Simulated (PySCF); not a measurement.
# One shape, several levels: C4H4F+ (SMILES Cc1[cH+]c1F)

Aim: a comparison of 6 runs (HF/STO-3G, HF/3-21G, HF/def2-SVP, PBE0/def2-SVP, PBE/6-311G**, M06-2X/aug-cc-pVDZ) of C4H4F+. 

The results are computed with PySCF 2.14.0.

**1. The molecule**

The species is C4H4F+ (9 atoms), meant as a singlet with charge +1. As SMILES, `Cc1[cH+]c1F`. The shape is that of a GFN2-xTB optimisation.

Bond lengths: C1–C2 1.426 Å, C2–C3 1.403 Å, C2–C4 1.397 Å, C3–C4 1.367 Å, C4–F5 1.265 Å, C1–H6 1.099 Å, C1–H7 1.091 Å, C1–H8 1.092 Å, C3–H9 1.072 Å. Some angles: C1–C2–C3 150.4°, C1–C2–C4 151.2°, C3–C2–C4 58.5°, C2–C3–C4 60.6°, C2–C4–C3 61.0°, C2–C4–F5 149.9°, C3–C4–F5 149.2°, C2–C1–H6 108.1°, C2–C1–H7 112.0°, C2–C1–H8 111.6°.

**2. Energy and forces at HF/STO-3G (run 1)**

calc.py reads:

```python
# Cc1[cH+]c1F
import pyscf.grad
from pyscf import gto, scf

system = gto.M(
    atom='''
C     -1.588825    -1.176014    -1.579565
C      0.111437     0.043218     0.118146
C      1.022039     0.444501     2.574733
C      2.097161     1.715720     0.598892
F      3.727069     3.272760    -0.196891
H     -3.294284    -0.002438    -1.740305
H     -0.805137    -1.329725    -3.481083
H     -2.209222    -3.003172    -0.850301
H      0.939761     0.035149     4.556375
''',
    basis='sto-3g',
    charge=1,
    max_memory=1860,
    unit='bohr',
    spin=0,
    verbose=4,
)

hf = scf.RHF(system)
hf.conv_tol = 1e-10
hf.kernel()
if not hf.converged:
    hf = hf.newton().run(hf.mo_coeff, hf.mo_occ)

e_final = hf.e_tot
print('E = %.10f Eh' % e_final)
grad = hf.Gradients().kernel()
hf.analyze()
```

Run with:

```
$ OMP_NUM_THREADS=1 python calc.py
```

Output:

```text
PySCF version 2.14.0

[... 81 lines left out ...]
One-electron Energy =                 -634.925642659107098
[... 5 lines left out ...]
MO #1   energy= -26.366834322223   occ= 2
[... 3 lines left out ...]
MO #5   energy= -11.3029798387456  occ= 2
[... 3 lines left out ...]
MO #9   energy= -1.0401601295497   occ= 2
[... 3 lines left out ...]
MO #13  energy= -0.86784551285502  occ= 2
[... 3 lines left out ...]
MO #17  energy= -0.690102754850104 occ= 2
[... 3 lines left out ...]
MO #21  energy= 0.217284728709883  occ= 0
[... 3 lines left out ...]
MO #25  energy= 0.471792568683931  occ= 0
[... 3 lines left out ...]
MO #29  energy= 0.779389916069394  occ= 0
[... 6 lines left out ...]
pop of  0 C 2pz           1.03191
pop of  1 C 1s            1.99986
pop of  1 C 2s            1.05219
pop of  1 C 2px           0.86901
pop of  1 C 2py           0.84212
pop of  1 C 2pz           1.03697
pop of  2 C 1s            1.99985
pop of  2 C 2s            1.06051
pop of  2 C 2px           0.93065
pop of  2 C 2py           0.89316
pop of  2 C 2pz           1.01763
pop of  3 C 1s            1.99990
pop of  3 C 2s            0.99641
pop of  3 C 2px           0.84291
pop of  3 C 2py           0.81249
pop of  3 C 2pz           1.08012
pop of  4 F 1s            1.99995
pop of  4 F 2s            1.85072
pop of  4 F 2px           1.59722
pop of  4 F 2py           1.61073
pop of  4 F 2pz           1.86801
pop of  5 H 1s            0.88413
pop of  6 H 1s            0.89497
pop of  7 H 1s            0.89423
pop of  8 H 1s            0.84666
 ** Mulliken atomic charges  **
charge of    0C =     -0.11960
charge of    1C =      0.19985
charge of    2C =      0.09820
charge of    3C =      0.26818
charge of    4F =      0.07338
charge of    5H =      0.11587
charge of    6H =      0.10503
charge of    7H =      0.10577
charge of    8H =      0.15334

WARN: System has nonzero charge 1; the dipole moment is origin-dependent.
Location of origin: [0. 0. 0.]

Dipole moment(X, Y, Z, Debye):  1.39678,  1.01223,  1.93423
```

It took 6.3 s on 1 thread of Intel Xeon at 2.50GHz (Skylake/Cascade Lake), shared host; peak memory 0.12 GiB.

**3. Energy and forces at HF/3-21G (run 2)**

start.xyz reads:

```xyz
9
C4H4F
C     -0.840770    -0.622320    -0.835870
C      0.058970     0.022870     0.062520
C      0.540840     0.235220     1.362490
C      1.109770     0.907920     0.316920
F      1.972280     1.731870    -0.104190
H     -1.743260    -0.001290    -0.920930
H     -0.426060    -0.703660    -1.842110
H     -1.169070    -1.589210    -0.449960
H      0.497300     0.018600     2.411130
```

run.py reads:

```python
import pyscf.grad
from pyscf import gto, scf

system = gto.M(
    atom='start.xyz',
    basis='3-21g',
    spin=0,
    charge=1,
    max_memory=1860,
    verbose=4,
)

mf = scf.RHF(system)
mf.conv_tol = 1e-10
mf.kernel()
if not mf.converged:
    mf = mf.newton().run(mf.mo_coeff, mf.mo_occ)

energy = mf.e_tot
print('E = %.10f Eh' % energy)
grad = mf.Gradients().kernel()
dip = mf.dip_moment()
pop, q = mf.mulliken_pop()
```

Run with:

```
$ OMP_NUM_THREADS=1 python run.py
```

Output:

```text
PySCF version 2.14.0

[... 67 lines left out ...]
converged SCF energy = -251.472279187546
[... 13 lines left out ...]
WARN: System has nonzero charge 1; the dipole moment is origin-dependent.
[... 2 lines left out ...]
Dipole moment(X, Y, Z, Debye):  0.56323,  0.27805,  2.12778
[... 24 lines left out ...]
pop of  2 C 2pz           0.64908
pop of  2 C 3px           0.34448
pop of  2 C 3py           0.36765
pop of  2 C 3pz           0.38960
pop of  3 C 1s            1.98761
pop of  3 C 2s            0.40222
pop of  3 C 3s            0.88438
pop of  3 C 2px           0.47778
pop of  3 C 2py           0.44546
pop of  3 C 2pz           0.64211
pop of  3 C 3px           0.16613
pop of  3 C 3py           0.19521
pop of  3 C 3pz           0.25304
pop of  4 F 1s            1.98602
pop of  4 F 2s            0.45561
pop of  4 F 3s            1.57832
pop of  4 F 2px           0.77650
pop of  4 F 2py           0.78190
pop of  4 F 2pz           0.88956
pop of  4 F 3px           0.91557
pop of  4 F 3py           0.92211
pop of  4 F 3pz           0.96926
pop of  5 H 1s            0.43695
pop of  5 H 2s            0.22584
pop of  6 H 1s            0.44767
pop of  6 H 2s            0.22820
pop of  7 H 1s            0.44750
pop of  7 H 2s            0.22947
pop of  8 H 1s            0.44239
pop of  8 H 2s            0.15941
 ** Mulliken atomic charges  **
charge of    0C =     -0.76360
charge of    1C =      0.13826
charge of    2C =     -0.02843
charge of    3C =      0.54605
charge of    4F =     -0.27484
charge of    5H =      0.33720
charge of    6H =      0.32413
charge of    7H =      0.32302
charge of    8H =      0.39819
```

It took 7.2 s on 1 thread of Intel Xeon at 2.50GHz (Skylake/Cascade Lake), shared host; peak memory 0.12 GiB.

Run 3 isn't shown in full; the table further down has it.

**4. Energy and gradient at PBE0/def2-SVP (run 4)**

geometry.xyz reads:

```xyz
9

C     -0.840770    -0.622320    -0.835870
C      0.058970     0.022870     0.062520
C      0.540840     0.235220     1.362490
C      1.109770     0.907920     0.316920
F      1.972280     1.731870    -0.104190
H     -1.743260    -0.001290    -0.920930
H     -0.426060    -0.703660    -1.842110
H     -1.169070    -1.589210    -0.449960
H      0.497300     0.018600     2.411130
```

calc.py reads:

```python
import pyscf.grad
from pyscf import gto, dft

system = gto.M(
    atom='geometry.xyz',
    charge=1,
    max_memory=1860,
    basis='def2-svp',
    verbose=4,
)

mf = dft.RKS(system, xc='pbe0')
mf.grids.level = 5
mf.conv_tol = 1e-10
mf.kernel()
if not mf.converged:
    mf = mf.newton().run(mf.mo_coeff, mf.mo_occ)

e_tot = mf.e_tot
print('E = %.10f Eh' % e_tot)
grad = mf.Gradients().kernel()
mf.analyze()
```

Run with:

```
$ OMP_NUM_THREADS=1 python calc.py
```

Output:

```text
PySCF version 2.14.0

[... 98 lines left out ...]
DFT Exchange-Correlation Energy =      -32.981147852967609
[... 10 lines left out ...]
MO #9   energy= -0.888576790072475 occ= 2
[... 8 lines left out ...]
MO #18  energy= -0.58707893850017  occ= 2
[... 8 lines left out ...]
MO #27  energy= 0.0215394836245073 occ= 0
[... 8 lines left out ...]
MO #36  energy= 0.344675242465875  occ= 0
[... 8 lines left out ...]
MO #45  energy= 0.53609686452896   occ= 0
[... 8 lines left out ...]
MO #54  energy= 1.09524457021882   occ= 0
[... 8 lines left out ...]
MO #63  energy= 1.57620350837683   occ= 0
[... 8 lines left out ...]
MO #72  energy= 1.92990527055608   occ= 0
[... 8 lines left out ...]
MO #81  energy= 2.60961298413998   occ= 0
[... 8 lines left out ...]
MO #90  energy= 3.79085427755789   occ= 0
[... 67 lines left out ...]
pop of  4 F 3dxy          0.00285
pop of  4 F 3dyz          0.00118
pop of  4 F 3dz^2         0.00098
pop of  4 F 3dxz          0.00130
pop of  4 F 3dx2-y2       0.00145
pop of  5 H 1s            0.78995
pop of  5 H 2s            0.01189
pop of  5 H 2px           0.00113
pop of  5 H 2py           0.00028
pop of  5 H 2pz           0.00010
pop of  6 H 1s            0.80968
pop of  6 H 2s            0.01199
pop of  6 H 2px           0.00010
pop of  6 H 2py           0.00006
pop of  6 H 2pz           0.00131
pop of  7 H 1s            0.81146
pop of  7 H 2s            0.01188
pop of  7 H 2px           0.00025
pop of  7 H 2py           0.00112
pop of  7 H 2pz           0.00010
pop of  8 H 1s            0.77403
pop of  8 H 2s            0.01682
pop of  8 H 2px           0.00002
pop of  8 H 2py           0.00009
pop of  8 H 2pz           0.00192
 ** Mulliken atomic charges  **
charge of    0C =     -0.33220
charge of    1C =      0.20803
charge of    2C =      0.03838
charge of    3C =      0.42041
charge of    4F =     -0.09047
charge of    5H =      0.19666
charge of    6H =      0.17686
charge of    7H =      0.17520
charge of    8H =      0.20712

WARN: System has nonzero charge 1; the dipole moment is origin-dependent.
Location of origin: [0. 0. 0.]

Dipole moment(X, Y, Z, Debye):  0.74060,  0.51192,  1.73240
```

It took 73 s on 1 thread of Intel Xeon at 2.50GHz (Skylake/Cascade Lake), shared host; peak memory 0.9 GiB.

Run 5 isn't shown in full; the table further down has it.

**5. Energy and gradient at M06-2X/aug-cc-pVDZ (run 6)**

calc.py reads:

```python
import pyscf.grad
from pyscf import gto, dft

mol = gto.M(
    atom='''
C     -1.588825    -1.176014    -1.579565
C      0.111437     0.043218     0.118146
C      1.022039     0.444501     2.574733
C      2.097161     1.715720     0.598892
F      3.727069     3.272760    -0.196891
H     -3.294284    -0.002438    -1.740305
H     -0.805137    -1.329725    -3.481083
H     -2.209222    -3.003172    -0.850301
H      0.939761     0.035149     4.556375
''',
    max_memory=1860,
    unit='bohr',
    charge=1,
    verbose=4,
    basis='aug-cc-pvdz',
    spin=0,
)

myscf = dft.RKS(mol)
myscf.xc = 'm06-2x'
myscf.grids.level = 5
myscf.conv_tol = 1e-10
myscf.kernel()
if not myscf.converged:
    myscf = myscf.newton().run(myscf.mo_coeff, myscf.mo_occ)

e_final = myscf.e_tot
print('E(%s) = %.9f' % ('M06-2X', e_final))
grad = myscf.Gradients().kernel()
myscf.analyze()
```

Run with:

```
$ OMP_NUM_THREADS=1 python calc.py
```

Output:

```text
PySCF version 2.14.0

[... 97 lines left out ...]
One-electron Energy =                 -639.199608535572452
[... 15 lines left out ...]
MO #11  energy= -0.846143305480148 occ= 2
[... 13 lines left out ...]
MO #25  energy= -0.0959506434265291 occ= 0
[... 13 lines left out ...]
MO #39  energy= 0.0183016594507359 occ= 0
[... 13 lines left out ...]
MO #53  energy= 0.188456202997559  occ= 0
[... 13 lines left out ...]
MO #67  energy= 0.349699105450678  occ= 0
[... 13 lines left out ...]
MO #81  energy= 0.533440306640328  occ= 0
[... 13 lines left out ...]
MO #95  energy= 0.972646383660252  occ= 0
[... 13 lines left out ...]
MO #109 energy= 1.30066896010572   occ= 0
[... 13 lines left out ...]
MO #123 energy= 1.696115673107     occ= 0
[... 13 lines left out ...]
MO #137 energy= 2.2926112055525    occ= 0
[... 13 lines left out ...]
MO #151 energy= 4.57180808504779   occ= 0
[... 128 lines left out ...]
pop of  6 H 3s            0.00271
pop of  6 H 2px           0.00036
pop of  6 H 2py           0.00039
pop of  6 H 2pz           0.00225
pop of  6 H 3px           0.00075
pop of  6 H 3py           0.00086
pop of  6 H 3pz           0.00033
pop of  7 H 1s            0.80755
pop of  7 H 2s            0.00526
pop of  7 H 3s            0.00275
pop of  7 H 2px           0.00062
pop of  7 H 2py           0.00197
pop of  7 H 2pz           0.00041
pop of  7 H 3px           0.00086
pop of  7 H 3py           0.00024
pop of  7 H 3pz           0.00085
pop of  8 H 1s            0.76691
pop of  8 H 2s            0.00697
pop of  8 H 3s            0.00438
pop of  8 H 2px           0.00038
pop of  8 H 2py           0.00043
pop of  8 H 2pz           0.00265
pop of  8 H 3px           0.00087
pop of  8 H 3py           0.00081
pop of  8 H 3pz           0.00098
 ** Mulliken atomic charges  **
charge of    0C =     -0.34686
charge of    1C =      0.20313
charge of    2C =      0.03266
charge of    3C =      0.44629
charge of    4F =     -0.11313
charge of    5H =      0.20047
charge of    6H =      0.18234
charge of    7H =      0.17948
charge of    8H =      0.21562

WARN: System has nonzero charge 1; the dipole moment is origin-dependent.
Location of origin: [0. 0. 0.]

Dipole moment(X, Y, Z, Debye):  0.64875,  0.37524,  1.80831
```

Wall time 4.7 min (1 thread of Intel Xeon at 2.50GHz (Skylake/Cascade Lake), shared host); peak memory 1.8 GiB.

**6. All runs side by side**

```tsv
run	level	integration grid	energy (Eh)	HOMO energy (eV)	LUMO energy (eV)	HOMO–LUMO gap (eV)	wall time
1	HF/STO-3G	–	-249.676979	-18.08	-0.93	17.16	6.3 s
2	HF/3-21G	–	-251.472279	-19.12	-3.25	15.87	7.2 s
3	HF/def2-SVP	–	-252.695210	-19.16	-3.13	16.04	16 s
4	PBE0/def2-SVP	5	-253.826668	-15.98	-7.42	8.55	73 s
5	PBE/6-311G**	5	-254.066358	-14.33	-8.45	5.88	2 min
6	M06-2X/aug-cc-pVDZ	5	-254.222800	-17.20	-6.39	10.81	4.7 min
```

**7. Results**

| quantity | value |
| --- | --- |
| run 6: total energy | -254.22280 Eh |
| run 6: HOMO energy | -17.20 eV |
| run 6: LUMO energy | -6.39 eV |
| run 6: HOMO–LUMO gap | 10.81 eV |
| run 6: largest force on an atom | 2.451 eV/Å |

What this shows: The HOMO–LUMO gap runs from 5.88 eV (PBE/6-311G**) to 17.16 eV (HF/STO-3G). The two ends differ in method and basis. Totals of different functionals can't be ranked against each other. In run 1 the basis is minimal, so the values are rough. All runs together took 8.4 min, the longest 4.7 min.
